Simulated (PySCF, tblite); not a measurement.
# CH3NO: deprotonation, part 2 of 3

tblite 0.8.0 and PySCF 2.14.0. Atoms count from 0. Earlier steps stand in the parts before.

## 14. Optimising the geometry with GFN2-xTB

This step treats CH₂NO−, `N[C-]=O`.

The job: settings as JSON, then the geometry in Å.

```
{"job": {"kind": "relax", "xc": "GFN2-xTB", "basis": "xTB"}, "charge": -1, "multiplicity": 1}
N     -0.673400    -0.061000    -0.011600
C      0.650800     0.052500    -0.030000
O      1.446000    -0.893400    -0.056400
H     -1.120900    -0.956600    -0.074500
H     -1.281900     0.760200     0.050200
```

The log of the run:

```text
step      E/eV     max force
  0    -277.85489    6.920
  1    -278.26537    3.015
  2    -278.40577    1.323
  3    -278.44505    0.467
  4    -278.45022    0.279
  5    -278.45425    0.182
  6    -278.45592    0.156
  7    -278.45710    0.127
  8    -278.45827    0.127
  9    -278.45937    0.109
 10    -278.45996    0.074
 11    -278.46033    0.070
 12    -278.46072    0.068
 13    -278.46110    0.067
 14    -278.46128    0.037
 15    -278.46133    0.018
 16    -278.46135    0.018
 17    -278.46137    0.023
 18    -278.46141    0.024
 19    -278.46144    0.015
 20    -278.46145    0.017
 21    -278.46146    0.018
 22    -278.46149    0.027
 23    -278.46158    0.069
 24    -278.46171    0.281
 25    -278.46216    0.179
 26    -278.46313    0.199
 27    -278.45898    0.419
 28    -278.45904    0.810
 29    -278.46132    0.151
 30    -278.46193    0.113
 31    -278.35237    2.081
 32    -278.46229    0.083
 33    -278.46264    0.066
 34    -278.43116    1.309
 35    -278.46278    0.075
 36    -278.46234    0.152
 37    -278.46338    0.075
 38    -278.46428    0.135
 39    -278.45716    0.902
 40    -278.46538    0.246
 41    -278.46605    0.354
 42    -278.45635    0.482
 43    -278.47202    0.325
 44    -278.47062    0.231
 45    -278.47367    0.138
 46    -278.47373    0.290
 47    -278.47482    0.113
 48    -278.47524    0.073
 49    -278.47571    0.029
 50    -278.47573    0.033
 51    -278.47576    0.022
 52    -278.47577    0.007
```

The steps of the relaxation: (not every step is listed) (the energy doesn't fall at every step)

```csv
step,energy from step 0 (eV),largest force (eV/Å)
0,0.0000,6.9195
1,-0.4105,3.0153
2,-0.5509,1.3225
3,-0.5902,0.4668
4,-0.5953,0.2795
5,-0.5994,0.1824
6,-0.6010,0.1560
7,-0.6022,0.1268
8,-0.6034,0.1274
11,-0.6054,0.0699
14,-0.6064,0.0366
17,-0.6065,0.0229
20,-0.6066,0.0171
23,-0.6067,0.0695
26,-0.6082,0.1986
29,-0.6064,0.1514
32,-0.6074,0.0831
35,-0.6079,0.0746
38,-0.6094,0.1348
41,-0.6112,0.3535
44,-0.6157,0.2306
47,-0.6199,0.1125
48,-0.6203,0.0730
49,-0.6208,0.0294
50,-0.6208,0.0329
51,-0.6209,0.0218
52,-0.6209,0.0071
```

Close pairs (by a distance rule), those that changed most:

```
 bond  before (Å)  after (Å)  change (Å)
N0–C1       1.329      1.489      +0.160
C1–O2       1.236      1.268      +0.032
N0–H3       1.003      1.028      +0.025
N0–H4       1.024      1.016      -0.008
```

The final coordinates are the input of the step that follows.

## 15. Harmonic vibrations with GFN2-xTB

The job: settings as JSON, then the geometry in Å.

```
{"job": {"kind": "ir", "xc": "GFN2-xTB", "basis": "xTB"}, "charge": -1, "multiplicity": 1}
N     -0.705605    -0.033613    -0.224055
C      0.760393     0.164924    -0.054161
O      1.351191    -0.954629     0.018962
H     -1.093082    -0.968065    -0.038870
H     -1.292288     0.693095     0.175776
```

The log of the run:

```text
mode    cm-1     km/mol
  1     297.2    156.17
  2     467.3     12.11
  3     561.8     90.12
  4     779.2    160.15
  5     989.8    129.91
  6    1488.4    161.92
  7    1548.9     93.36
  8    3074.4    265.67
  9    3335.1    139.85
ZPE 75.018  H(298)-E 87.526  G(298)-E 10.777 kJ/mol  S 257.42 J/(mol K)
```

The strongest bands and the atoms that carry them (share of the mass-weighted mode):

```
cm⁻¹  km/mol                               atoms
 297   156.2                    H4 70 %, N0 18 %
 562    90.1           H3 58 %, C1 22 %, N0 10 %
 779   160.2           C1 38 %, H4 30 %, N0 25 %
 990   129.9  H3 30 %, C1 18 %, N0 18 %, H4 18 %
1488   161.9  C1 33 %, H4 23 %, O2 22 %, H3 13 %
1549    93.4  H3 31 %, C1 25 %, H4 24 %, O2 16 %
3074   265.7                             H3 93 %
3335   139.8                             H4 92 %
```

## 16. Relaxing the molecule at PBE0-D3(BJ)/def2-SVP

This step treats CH2NO−, `N[C-]=O`.

The job: settings as JSON, then the geometry in Å.

```
{"job": {"xc": "PBE0", "basis": "def2-SVP", "d3": "d3bj", "grid": 1, "kind": "geom"}, "charge": -1, "multiplicity": 1}
N     -0.705605    -0.033613    -0.224055
C      0.760393     0.164924    -0.054161
O      1.351191    -0.954629     0.018962
H     -1.093082    -0.968065    -0.038870
H     -1.292288     0.693095     0.175776
```

The log of the run:

```text
step   0  E = -168.91151731  max force = 0.040947
step   1  E = -168.91044676  max force = 0.024510
step   2  E = -168.91271136  max force = 0.013857
step   3  E = -168.91395241  max force = 0.004279
step   4  E = -168.91410428  max force = 0.001926
step   5  E = -168.91418067  max force = 0.002556
step   6  E = -168.91419697  max force = 0.001839
step   7  E = -168.91420557  max force = 0.000206
optimisation converged
```

It took 13 s on 1 thread of Intel Xeon at 2.70GHz, shared host.

Step by step: (the energy doesn't fall at every step)

| step | energy from step 0 (eV) | largest force component (eV/Å) |
| --- | --- | --- |
| 0 | 0.0000 | 2.1056 |
| 1 | 0.0291 | 1.2604 |
| 2 | -0.0325 | 0.7126 |
| 3 | -0.0663 | 0.2200 |
| 4 | -0.0704 | 0.0990 |
| 5 | -0.0725 | 0.1314 |
| 6 | -0.0729 | 0.0946 |
| 7 | -0.0732 | 0.0106 |

Distances of close pairs at the start and the end, largest changes first:

```csv
bond,before (Å),after (Å),change (Å)
N0–C1,1.489,1.444,-0.045
C1–O2,1.268,1.241,-0.027
N0–H3,1.028,1.038,+0.009
N0–H4,1.016,1.018,+0.002
```

The next job starts from the end point, and lists it.

```csv
at the end point,value
point group (found at 0.08 Å tolerance),C1
"rotational constants (GHz, main isotopes)","77.483, 11.966, 10.480"
```

## 17. Harmonic vibrations (CH₂NO−, N[C-]=O, multiplicity 1): PBE0-D3(BJ)/def2-SVP

The job: settings as JSON, then the geometry in Å.

```
{"job": {"xc": "PBE0", "basis": "def2-SVP", "d3": "d3bj", "grid": 2, "kind": "hessian"}, "charge": -1, "multiplicity": 1}
N     -0.749793    -0.238054    -0.214941
C      0.491564     0.480836    -0.049890
O      1.473829    -0.275634    -0.110537
H     -0.664331    -1.254729    -0.025907
H     -1.530798     0.189455     0.278716
```

The log of the run:

```text
coarse grid: 4480 points
cycle   1  E = -168.7313531283  dE =  3.139e-01  |g| = 8.365e-01  |ddm| = 2.487e+00
cycle   2  E = -167.7630919788  dE =  9.683e-01  |g| = 2.121e+00  |ddm| = 6.795e+00
cycle   3  E = -168.8716265571  dE = -1.109e+00  |g| = 2.680e-01  |ddm| = 5.962e+00
cycle   4  E = -168.8838145137  dE = -1.219e-02  |g| = 1.634e-01  |ddm| = 3.879e-01
cycle   5  E = -168.8894108036  dE = -5.596e-03  |g| = 1.715e-02  |ddm| = 1.301e-01
cycle   6  E = -168.8894730483  dE = -6.224e-05  |g| = 7.399e-03  |ddm| = 3.362e-02
cycle   7  E = -168.8894888202  dE = -1.577e-05  |g| = 2.026e-03  |ddm| = 1.980e-02
cycle   8  E = -168.8894897813  dE = -9.611e-07  |g| = 2.788e-04  |ddm| = 2.765e-03
final grid: 44152 points
cycle   9  E = -168.9142025962  dE =  1.082e-08  |g| = 9.293e-03  |ddm| = 1.284e-02
cycle  10  E = -168.9141501478  dE =  5.245e-05  |g| = 1.862e-02  |ddm| = 2.224e-02
cycle  11  E = -168.9142196153  dE = -6.947e-05  |g| = 9.132e-04  |ddm| = 1.694e-02
cycle  12  E = -168.9142198065  dE = -1.912e-07  |g| = 1.105e-04  |ddm| = 1.693e-03
cycle  13  E = -168.9142198094  dE = -2.863e-09  |g| = 5.254e-05  |ddm| = 2.026e-04
cycle  14  E = -168.9142198100  dE = -6.431e-10  |g| = 1.668e-05  |ddm| = 1.089e-04
cycle  15  E = -168.9142198101  dE = -7.847e-11  |g| = 2.048e-06  |ddm| = 2.666e-05
converged SCF energy = -168.9142198101

mode    cm-1
  1     450.3
  2     556.7
  3     653.8
  4     885.0
  5    1118.0
  6    1500.7
  7    1646.6
  8    3233.6
  9    3587.0
ZPE 81.535  H(298)-E 93.209  G(298)-E 18.053 kJ/mol  S 252.07 J/(mol K)
```

Wall time 26 s (1 thread of Intel Xeon at 2.70GHz, shared host); peak memory 0.78 GiB.

Zero-point energy 81.53 kJ/mol (xTB gave 75.02).

## 18. Single point (CH2NO−, N[C-]=O, multiplicity 1): wB97X-D3(BJ)/ma-def2-TZVP

Geometry: PBE0-D3(BJ)/def2-SVP.

The job: settings as JSON, then the geometry in Å.

```
{"job": {"kind": "sp", "xc": "wB97X", "basis": "ma-def2-TZVP", "d3": "d3bj", "grid": 2}, "charge": -1, "multiplicity": 1}
N     -0.749793    -0.238054    -0.214941
C      0.491564     0.480836    -0.049890
O      1.473829    -0.275634    -0.110537
H     -0.664331    -1.254729    -0.025907
H     -1.530798     0.189455     0.278716
```

The log of the run:

```text
coarse grid: 4480 points
cycle   1  E = -169.2114669735  dE =  2.540e-01  |g| = 8.517e-01  |ddm| = 1.769e+00
cycle   2  E = -168.9519518828  dE =  2.595e-01  |g| = 1.456e+00  |ddm| = 1.948e+01
cycle   3  E = -169.3749394140  dE = -4.230e-01  |g| = 1.107e-01  |ddm| = 1.703e+01
cycle   4  E = -169.3775948015  dE = -2.655e-03  |g| = 6.618e-02  |ddm| = 3.883e-01
cycle   5  E = -169.3786540169  dE = -1.059e-03  |g| = 1.515e-02  |ddm| = 1.680e-01
cycle   6  E = -169.3787924465  dE = -1.384e-04  |g| = 4.416e-03  |ddm| = 1.790e-01
cycle   7  E = -169.3788153856  dE = -2.294e-05  |g| = 1.534e-03  |ddm| = 7.931e-02
cycle   8  E = -169.3788181282  dE = -2.743e-06  |g| = 8.140e-04  |ddm| = 1.427e-02
final grid: 44152 points
cycle   9  E = -169.3741349608  dE = -2.307e-05  |g| = 4.263e-03  |ddm| = 2.095e-02
cycle  10  E = -169.3741329594  dE =  2.001e-06  |g| = 5.612e-03  |ddm| = 6.552e-03
cycle  11  E = -169.3741382612  dE = -5.302e-06  |g| = 3.835e-04  |ddm| = 5.291e-03
cycle  12  E = -169.3741383553  dE = -9.417e-08  |g| = 1.348e-04  |ddm| = 2.235e-03
cycle  13  E = -169.3741383729  dE = -1.758e-08  |g| = 7.691e-05  |ddm| = 9.490e-04
cycle  14  E = -169.3741383806  dE = -7.646e-09  |g| = 2.446e-05  |ddm| = 1.076e-03
converged SCF energy = -169.3741383806
```

Run time: 4.5 s. Hardware: 1 thread of Intel Xeon at 2.70GHz, shared host.

## 19. Single point (CH2NO−, N[C-]=O, multiplicity 1): wB97X-D3(BJ)/ma-def2-TZVP in chloroform

Geometry: PBE0-D3(BJ)/def2-SVP.

The job: settings as JSON, then the geometry in Å.

```
{"job": {"kind": "sp", "xc": "wB97X", "basis": "ma-def2-TZVP", "d3": "d3bj", "grid": 2, "solvent": "chloroform"}, "charge": -1, "multiplicity": 1}
N     -0.749793    -0.238054    -0.214941
C      0.491564     0.480836    -0.049890
O      1.473829    -0.275634    -0.110537
H     -0.664331    -1.254729    -0.025907
H     -1.530798     0.189455     0.278716
```

The log of the run:

```text
final grid: 44152 points
cycle   1  E = -169.4594482915  dE = -3.323e-03  |g| = 3.999e-02  |ddm| = 1.307e+00
cycle   2  E = -169.4599711408  dE = -5.228e-04  |g| = 3.019e-02  |ddm| = 3.194e-01
cycle   3  E = -169.4601922917  dE = -2.212e-04  |g| = 9.642e-03  |ddm| = 1.036e-01
cycle   4  E = -169.4602412792  dE = -4.899e-05  |g| = 5.023e-03  |ddm| = 8.282e-02
cycle   5  E = -169.4602593331  dE = -1.805e-05  |g| = 7.626e-04  |ddm| = 6.268e-02
cycle   6  E = -169.4602602009  dE = -8.679e-07  |g| = 2.865e-04  |ddm| = 7.010e-03
cycle   7  E = -169.4602602974  dE = -9.642e-08  |g| = 1.601e-04  |ddm| = 1.647e-03
cycle   8  E = -169.4602603094  dE = -1.203e-08  |g| = 3.770e-05  |ddm| = 5.691e-04
cycle   9  E = -169.4602603108  dE = -1.364e-09  |g| = 8.333e-06  |ddm| = 2.059e-04
converged SCF energy = -169.4602603108
```

It took 4.4 s on 1 thread of Intel Xeon at 2.70GHz, shared host.

## 20. Deprotonation: wB97X-D3(BJ)/ma-def2-TZVP

This step combines the energies above: geometries from PBE0-D3(BJ)/def2-SVP, zero-point and thermal terms from PBE0-D3(BJ)/def2-SVP.

The job: settings as JSON, then the geometry in Å.

```
{"job": {"kind": "ac", "geom": {"xc": "PBE0", "basis": "def2-SVP", "d3": "d3bj", "grid": 1}, "hess": 1, "level": {"xc": "wB97X", "basis": "ma-def2-TZVP", "d3": "d3bj", "solvents": ["chloroform"]}}, "charge": 0, "multiplicity": 1}
N     -0.689609    -0.054867    -0.006355
C      0.661551     0.043853    -0.007034
O      1.428572    -0.885753    -0.059563
H     -1.118446    -0.971224    -0.053862
H     -1.278702     0.763998     0.038837
H      1.002513     1.108243     0.047939
```

Output (the driver's rows laid out field by field):

```text
deprotonation site by site, wB97X-D3(BJ)/ma-def2-TZVP // PBE0-D3(BJ)/def2-SVP

row 1
  formula                 CH2NO
  charge                  -1
  multiplicity            1
  smiles                  N=C[O-]
  kept                    yes
  pieces                  1
  point_group             Cs
  atom                    0
  element                 N
  electronic              1563.88
  enthalpy                1532.67
  free_energy             1503.0
  solution                chloroform 1304.91
  share_gas               1.0
  share_solution          chloroform 1.0

row 2
  formula                 CH2NO
  charge                  -1
  multiplicity            1
  smiles                  N[C-]=O
  kept                    yes
  pieces                  1
  point_group             C1
  atom                    1
  element                 C
  electronic              1678.3
  enthalpy                1645.04
  free_energy             1613.66
  solution                chloroform 1416.48
  share_gas               4.104e-20
  share_solution          chloroform 2.843e-20
```

Run time: 2.4 min. Hardware: 1 thread of Intel Xeon at 2.70GHz, shared host.

Energy needed to remove a proton (kJ/mol, gas phase, 298 K for the thermal columns):

| site | product | electronic | enthalpy | free energy |
| --- | --- | --- | --- | --- |
| N0 | N=C[O-] | 1563.9 | 1532.7 | 1503.0 |
| C1 | N[C-]=O | 1678.3 | 1645.0 | 1613.7 |

Free energies in a continuum (kJ/mol, same sign; the bare proton is left unsolvated, so these are no solution acidities or basicities): chloroform: N0 1304.9, C1 1416.5.

## 21. Single point (CH3NO): M06/def2-SVP

Geometry: PBE0-D3(BJ)/def2-SVP.

The job: settings as JSON, then the geometry in Å.

```
{"job": {"kind": "sp", "xc": "M06", "basis": "def2-SVP", "grid": 3}, "charge": 0, "multiplicity": 1}
N     -0.689609    -0.054867    -0.006355
C      0.661551     0.043853    -0.007034
O      1.428572    -0.885753    -0.059563
H     -1.118446    -0.971224    -0.053862
H     -1.278702     0.763998     0.038837
H      1.002513     1.108243     0.047939
```

The log of the run:

```text
coarse grid: 22896 points
cycle   1  E = -169.5324306802  dE =  4.760e-01  |g| = 8.085e-01  |ddm| = 2.457e+00
cycle   2  E = -168.9413893108  dE =  5.910e-01  |g| = 1.858e+00  |ddm| = 3.204e+00
cycle   3  E = -169.6660925510  dE = -7.247e-01  |g| = 1.519e-01  |ddm| = 2.569e+00
cycle   4  E = -169.6692398644  dE = -3.147e-03  |g| = 1.006e-01  |ddm| = 1.837e-01
cycle   5  E = -169.6713101999  dE = -2.070e-03  |g| = 1.140e-02  |ddm| = 6.958e-02
cycle   6  E = -169.6713392063  dE = -2.901e-05  |g| = 4.536e-03  |ddm| = 1.324e-02
cycle   7  E = -169.6713441071  dE = -4.901e-06  |g| = 7.357e-04  |ddm| = 5.584e-03
final grid: 71528 points
cycle   8  E = -169.6710549643  dE = -1.524e-06  |g| = 1.171e-03  |ddm| = 3.947e-03
cycle   9  E = -169.6710543883  dE =  5.760e-07  |g| = 2.111e-03  |ddm| = 2.357e-03
cycle  10  E = -169.6710552139  dE = -8.256e-07  |g| = 1.919e-04  |ddm| = 1.798e-03
cycle  11  E = -169.6710552220  dE = -8.079e-09  |g| = 4.348e-05  |ddm| = 1.917e-04
converged SCF energy = -169.6710552220
```

Run time: 2.7 s. Hardware: 1 thread of Intel Xeon at 2.70GHz, shared host.

## 22. Single point (CH2NO−, N=C[O-], multiplicity 1): M06/def2-SVP

Geometry: PBE0-D3(BJ)/def2-SVP.

The job: settings as JSON, then the geometry in Å.

```
{"job": {"kind": "sp", "xc": "M06", "basis": "def2-SVP", "grid": 3}, "charge": -1, "multiplicity": 1}
N     -0.735900    -0.119880    -0.013385
C      0.573673     0.017720    -0.003827
O      1.454497    -0.859992    -0.004824
H     -1.114402     0.834018    -0.008802
H      0.960037     1.113508     0.007422
```

The log of the run:

```text
coarse grid: 20424 points
cycle   1  E = -168.8870955691  dE =  3.752e-01  |g| = 9.055e-01  |ddm| = 2.374e+00
cycle   2  E = -168.2865085815  dE =  6.006e-01  |g| = 1.884e+00  |ddm| = 4.839e+00
cycle   3  E = -169.0336735127  dE = -7.472e-01  |g| = 3.311e-01  |ddm| = 4.111e+00
cycle   4  E = -169.0547111543  dE = -2.104e-02  |g| = 1.553e-01  |ddm| = 4.901e-01
cycle   5  E = -169.0597542191  dE = -5.043e-03  |g| = 2.181e-02  |ddm| = 1.341e-01
cycle   6  E = -169.0598524291  dE = -9.821e-05  |g| = 9.442e-03  |ddm| = 2.708e-02
cycle   7  E = -169.0598750580  dE = -2.263e-05  |g| = 9.134e-04  |ddm| = 1.327e-02
cycle   8  E = -169.0598752671  dE = -2.091e-07  |g| = 1.654e-04  |ddm| = 1.479e-03
final grid: 61720 points
cycle   9  E = -169.0595695690  dE = -1.121e-06  |g| = 5.577e-04  |ddm| = 3.574e-03
cycle  10  E = -169.0595695743  dE = -5.341e-09  |g| = 5.726e-04  |ddm| = 1.079e-03
cycle  11  E = -169.0595696355  dE = -6.116e-08  |g| = 1.953e-04  |ddm| = 6.508e-04
cycle  12  E = -169.0595696435  dE = -8.041e-09  |g| = 6.959e-05  |ddm| = 2.464e-04
converged SCF energy = -169.0595696435
```

Run time: 3.5 s. Hardware: 1 thread of Intel Xeon at 2.70GHz, shared host.

## 23. Single point (CH3NO): M06/def2-SVP in water

Geometry: PBE0-D3(BJ)/def2-SVP.

The job: settings as JSON, then the geometry in Å.

```
{"job": {"kind": "sp", "xc": "M06", "basis": "def2-SVP", "grid": 3, "solvent": "water"}, "charge": 0, "multiplicity": 1}
N     -0.689609    -0.054867    -0.006355
C      0.661551     0.043853    -0.007034
O      1.428572    -0.885753    -0.059563
H     -1.118446    -0.971224    -0.053862
H     -1.278702     0.763998     0.038837
H      1.002513     1.108243     0.047939
```

The log of the run:

```text
final grid: 71528 points
cycle   1  E = -169.6833753602  dE = -1.118e-03  |g| = 7.444e-02  |ddm| = 2.308e-01
cycle   2  E = -169.6808661811  dE =  2.509e-03  |g| = 1.375e-01  |ddm| = 1.711e-01
cycle   3  E = -169.6844348104  dE = -3.569e-03  |g| = 5.026e-03  |ddm| = 1.070e-01
cycle   4  E = -169.6844404144  dE = -5.604e-06  |g| = 1.120e-03  |ddm| = 5.262e-03
cycle   5  E = -169.6844407092  dE = -2.947e-07  |g| = 2.507e-04  |ddm| = 1.384e-03
cycle   6  E = -169.6844407224  dE = -1.326e-08  |g| = 7.137e-05  |ddm| = 3.183e-04
cycle   7  E = -169.6844407233  dE = -8.482e-10  |g| = 3.116e-05  |ddm| = 7.504e-05
converged SCF energy = -169.6844407233
```

Wall time 4.2 s (1 thread of Intel Xeon at 2.70GHz, shared host).

## 24. Single point (CH₂NO−, N=C[O-], multiplicity 1): M06/def2-SVP in water

Geometry: PBE0-D3(BJ)/def2-SVP.

The job: settings as JSON, then the geometry in Å.

```
{"job": {"kind": "sp", "xc": "M06", "basis": "def2-SVP", "grid": 3, "solvent": "water"}, "charge": -1, "multiplicity": 1}
N     -0.735900    -0.119880    -0.013385
C      0.573673     0.017720    -0.003827
O      1.454497    -0.859992    -0.004824
H     -1.114402     0.834018    -0.008802
H      0.960037     1.113508     0.007422
```

The log of the run:

```text
final grid: 61720 points
cycle   1  E = -169.1711265301  dE = -1.887e-03  |g| = 4.190e-02  |ddm| = 3.166e-01
cycle   2  E = -169.1709925527  dE =  1.340e-04  |g| = 5.177e-02  |ddm| = 9.108e-02
cycle   3  E = -169.1715035389  dE = -5.110e-04  |g| = 8.049e-03  |ddm| = 5.528e-02
cycle   4  E = -169.1715151303  dE = -1.159e-05  |g| = 2.708e-03  |ddm| = 9.655e-03
cycle   5  E = -169.1715165511  dE = -1.421e-06  |g| = 1.244e-03  |ddm| = 4.205e-03
cycle   6  E = -169.1715168953  dE = -3.442e-07  |g| = 3.299e-04  |ddm| = 1.894e-03
cycle   7  E = -169.1715169224  dE = -2.708e-08  |g| = 1.884e-05  |ddm| = 5.437e-04
cycle   8  E = -169.1715169225  dE = -1.516e-10  |g| = 4.311e-06  |ddm| = 7.799e-05
converged SCF energy = -169.1715169225
```

Wall time 3.8 s (1 thread of Intel Xeon at 2.70GHz, shared host).

## 25. Single point (CH2NO−, N[C-]=O, multiplicity 1): M06/def2-SVP

Geometry: PBE0-D3(BJ)/def2-SVP.

The job: settings as JSON, then the geometry in Å.

```
{"job": {"kind": "sp", "xc": "M06", "basis": "def2-SVP", "grid": 3}, "charge": -1, "multiplicity": 1}
N     -0.749793    -0.238054    -0.214941
C      0.491564     0.480836    -0.049890
O      1.473829    -0.275634    -0.110537
H     -0.664331    -1.254729    -0.025907
H     -1.530798     0.189455     0.278716
```

The log of the run:

```text
coarse grid: 20424 points
cycle   1  E = -168.8419295194  dE =  3.314e-01  |g| = 8.590e-01  |ddm| = 2.486e+00
cycle   2  E = -167.7085649618  dE =  1.133e+00  |g| = 2.220e+00  |ddm| = 7.937e+00
cycle   3  E = -168.9868854304  dE = -1.278e+00  |g| = 2.904e-01  |ddm| = 7.188e+00
cycle   4  E = -169.0012533624  dE = -1.437e-02  |g| = 1.850e-01  |ddm| = 4.455e-01
cycle   5  E = -169.0084234662  dE = -7.170e-03  |g| = 1.755e-02  |ddm| = 1.417e-01
cycle   6  E = -169.0085021338  dE = -7.867e-05  |g| = 6.758e-03  |ddm| = 4.140e-02
cycle   7  E = -169.0085141701  dE = -1.204e-05  |g| = 2.790e-03  |ddm| = 1.909e-02
cycle   8  E = -169.0085160193  dE = -1.849e-06  |g| = 4.235e-04  |ddm| = 3.698e-03
final grid: 61720 points
cycle   9  E = -169.0082789489  dE = -6.122e-07  |g| = 1.147e-03  |ddm| = 6.193e-03
cycle  10  E = -169.0082787548  dE =  1.941e-07  |g| = 1.542e-03  |ddm| = 4.087e-03
cycle  11  E = -169.0082792284  dE = -4.736e-07  |g| = 2.546e-04  |ddm| = 2.282e-03
cycle  12  E = -169.0082792416  dE = -1.319e-08  |g| = 3.617e-05  |ddm| = 2.383e-04
cycle  13  E = -169.0082792418  dE = -1.729e-10  |g| = 2.302e-05  |ddm| = 6.860e-05
converged SCF energy = -169.0082792418
```

It took 3.7 s on 1 thread of Intel Xeon at 2.70GHz, shared host.

## 26. Single point (CH₂NO−, N[C-]=O, multiplicity 1): M06/def2-SVP in water

Geometry: PBE0-D3(BJ)/def2-SVP.

The job: settings as JSON, then the geometry in Å.

```
{"job": {"kind": "sp", "xc": "M06", "basis": "def2-SVP", "grid": 3, "solvent": "water"}, "charge": -1, "multiplicity": 1}
N     -0.749793    -0.238054    -0.214941
C      0.491564     0.480836    -0.049890
O      1.473829    -0.275634    -0.110537
H     -0.664331    -1.254729    -0.025907
H     -1.530798     0.189455     0.278716
```

The log of the run:

```text
final grid: 61720 points
cycle   1  E = -169.1226966420  dE = -2.898e-03  |g| = 4.636e-02  |ddm| = 4.805e-01
cycle   2  E = -169.1225103964  dE =  1.862e-04  |g| = 5.923e-02  |ddm| = 1.283e-01
cycle   3  E = -169.1232147257  dE = -7.043e-04  |g| = 1.301e-02  |ddm| = 8.418e-02
cycle   4  E = -169.1232489862  dE = -3.426e-05  |g| = 2.730e-03  |ddm| = 1.470e-02
cycle   5  E = -169.1232512801  dE = -2.294e-06  |g| = 7.354e-04  |ddm| = 6.577e-03
cycle   6  E = -169.1232513774  dE = -9.728e-08  |g| = 3.817e-04  |ddm| = 1.317e-03
cycle   7  E = -169.1232514096  dE = -3.219e-08  |g| = 3.300e-05  |ddm| = 3.521e-04
cycle   8  E = -169.1232514099  dE = -3.303e-10  |g| = 7.694e-06  |ddm| = 5.984e-05
converged SCF energy = -169.1232514099
```

Run time: 3.5 s. Hardware: 1 thread of Intel Xeon at 2.70GHz, shared host.

(Part 2 of 3 ends here.)
